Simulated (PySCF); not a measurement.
## Run times of cluster calculations

Single jobs in PySCF with density fitting, those on clusters of several parts including the runs of the parts alone, on shared hosts, each launched as `OMP_NUM_THREADS=1 python cluster_run.py task.json out`; times are rough.

```
system (of a reaction: its main species)  parts or species                                                                                                   job  basis functions        threads × CPU  wall time  peak memory (GiB)
                               CH9FO2Si3                 1  excited states, CAM-B3LYP/def2-SVPD, 6 singlets, 2 triplets, polarisability, ionisation by delta-SCF              233  1 × Arm Neoverse N1    8.7 min                1.3
                               C2H8BGaO4                 1                                         NMR shieldings, LC-wPBE/pcSseg-0, charges and field gradients              104  1 × Arm Neoverse N1       34 s               0.66
              hydrogen cyanide and water                 2                                            NMR shieldings, PBE0/pcSseg-2, charges and field gradients              150  1 × Arm Neoverse N1       17 s                0.7
                                  C2H6Ge                 1  excited states, CAM-B3LYP/def2-SVPD, 6 singlets, 2 triplets, polarisability, ionisation by delta-SCF              126  1 × Arm Neoverse N1       51 s                0.6
                     hydronium and water                 2                                                                      spin-spin couplings, B3LYP/pcJ-1              104  1 × Arm Neoverse N1      8.6 s               0.49
```

```csv
system (of a reaction: its main species),parts or species,job,basis functions,threads × CPU
C2H6OSi,1,"EPR g and hyperfine tensors, BHandHLYP/IGLO-III on C O Si, pcH-1 on H",209,1 × Arm Neoverse N1
SiH3Br and chloride,2,"CCSD(T) and MP2 interaction energies, CCSD(T) in aug-cc-pVDZ, MP2 up to aug-cc-pVQZ",399,1 × Arm Neoverse N1
SiHF3 and 2 × ammonia,3,"NMR shieldings, PBE0/pcSseg-1, charges and field gradients",144,1 × Arm Neoverse N1
```

Task: Estimate wall time and peak memory of the jobs in the second table.

Result: C2H6OSi, EPR g and hyperfine tensors: 67 s, 0.62 GiB; SiH3Br and chloride, CCSD(T) and MP2 interaction energies: 6.9 min, 2 GiB; SiHF3 and 2 × ammonia, NMR shieldings: 30 s, 0.71 GiB.
